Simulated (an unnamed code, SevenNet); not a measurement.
For Si (P6₃/mmc, No. 194; start mp-165; another form than the element's usual one), the machine-learned potential SevenNet-0 (trained on PBE and PBE+U data) gives:

| Property | Value |
|---|---|
| lattice constant a | 3.848 Å |
| lattice parameter c | 6.399 Å |

Q: What does PBEsol (unnamed code, PAW) give for the same quantities?

A: 
- lattice constant a: 3.825 Å (falls by 0.6 %)
- lattice parameter c: 6.324 Å (shrinks by 1.2 %)

Changes are worked out from the printed values.

Unless a cell is named, each level is at its own relaxed cell (SevenNet-0 20.51, PBEsol 20.03 Å³/atom).

Caveats: the relaxation could not lower the start's symmetry, so the cell can be a saddle point above a distorted one (SevenNet-0, PBEsol). The unnamed code's density-functional and Hartree–Fock values are scalar-relativistic unless marked +SOC, with PAW data made under PBE.

A start named mp-… is a Materials Project structure, which can be a computed phase never made.
